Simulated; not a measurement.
Two spin states of CH, each at its own minimum; 2S+1 = 2, 4 were tried, and the measured ground state has 2.

Each state is the lowest solution found for its spin in def2 and cc sets.

Correlated levels freeze the cores.

Programs: an electronic-structure code with Gaussian orbitals.

| level | energy of the multiplicity-4 state above the multiplicity-2 state (kJ/mol) |
|---|---|
| PBE/def2-TZVPP | 59.9 |
| PBE0/def2-TZVPP | 52.6 |
| wB97X-V/def2-TZVPP | 90.4 |
| CCSD/def2-TZVPP | 61.7 |
| CCSD(T)/def2-TZVPP | (withheld) |

### Question
Complete the blanks.

### Answer

- CCSD(T)/def2-TZVPP, energy of the multiplicity-4 state above the multiplicity-2 state (kJ/mol): 64.7

Doubts at one or more of the structures used: a spin-contaminated determinant (PBE0/def2-TZVPP, CCSD/def2-TZVPP, CCSD(T)/def2-TZVPP); T1 above 0.05 (CCSD/def2-TZVPP, CCSD(T)/def2-TZVPP).
